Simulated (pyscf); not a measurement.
H₂N–NH₂ (SMILES NN) + SiH₂ (SMILES [SiH2]) [singlet] → HN=SiH₂ (SMILES N=[SiH2]) + NH₃ (SMILES N) (concerted two-bond exchange; singlet surface; N–N, H–N broken, N–Si, H–N formed). Single points on ωB97X-D3(BJ)/def2-SVP structures (PySCF, gas phase). Energies in kcal/mol from the separated reactants.

```csv
level,barrier,reaction energy
ωB97X-D3(BJ)/def2-TZVP,___,-55.1
PBE/def2-TZVP,___,___
B3LYP-D3(BJ)/def2-TZVP,-5.2,-55.9
M06-2X/def2-TZVP,8.6,-53.8
ωB97M-D3(BJ)/def2-TZVP,11.0,-53.8
HF/def2-TZVP,45.3,-48.6
```

Q: Fill in the missing entries.

A: 
- ωB97X-D3(BJ)/def2-TZVP, barrier: 11.6
- PBE/def2-TZVP, barrier: -15.4
- PBE/def2-TZVP, reaction energy: -56.2

On the reactant side the descent ends in an adduct with a N–Si contact, 36.5 kcal/mol under the separated species and 48.1 kcal/mol under the saddle at ωB97X-D3(BJ)/def2-TZVP. At PBE, B3LYP-D3(BJ) the saddle lies under the separated reactants, which points to a path from their complex (located at ωB97X-D3(BJ) alone). What is counted as formed (N–Si) is already present as a longer contact in the reactant adduct; forming that adduct is a step of its own. The products may also form a dative adduct at HN=SiH₂; it and routes through it were not searched. The same reactants have a lower exit, to H₂N–NH–SiH: [singlet] + H₂ (barrier +2.5 kcal/mol at ωB97M-D3(BJ)/def2-TZVP, against +11.0 kcal/mol here). HN=SiH₂ lies 18.2 kcal/mol over its isomer H₂N–SiH: [singlet] (electronic energy, ωB97M-D3(BJ)/def2-TZVP). This is the saddle that the search found; another between the same sides may lie lower. The saddle's closed-shell reference is unstable to symmetry breaking, while those of the separated reactants and products are stable. The barriers here are for the spin-restricted solution; an unrestricted one may lie lower.
